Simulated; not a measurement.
Basis-set extrapolation for C2F2O2, SMILES `O=C(F)C(=O)F` (PBE0-D4/def2-TZVP geometry, frozen core, the Gaussian-basis code of the program). Multiplicity 1, RHF reference.

```csv
,cc-pV(T+d)Z,cc-pV(Q+d)Z
HF,-424.497472,-424.530526
MP2 correlation,-1.252193,-1.354397
CCSD(T) correlation,-1.297548,-1.396250
```

Energies in hartree. Use E(X) = E(∞) + A·exp(−5.46·√X) for Hartree–Fock and E(X) = E(∞) + B·X^(−3.05) for correlation, with X = 3 and 4.

Question: What is the CCSD(T) energy at the basis-set limit?

Answer: HF limit: -424.530526 + (-0.033054) × 0.30130 = -424.54049. Correlation limit: -1.396250 + (-0.098702) × 0.71189 = -1.46651. Total: -426.00700 hartree, 133.0 kcal/mol below CCSD(T)/cc-pV(T+d)Z.

Wall-clock time of a run on this molecule: PBE0-D4/def2-TZVP vibrational analysis, 36 s. It ran on one NVIDIA H100 GPU, with 2 threads of AMD EPYC 7R13. Shared host and GPU; development build.
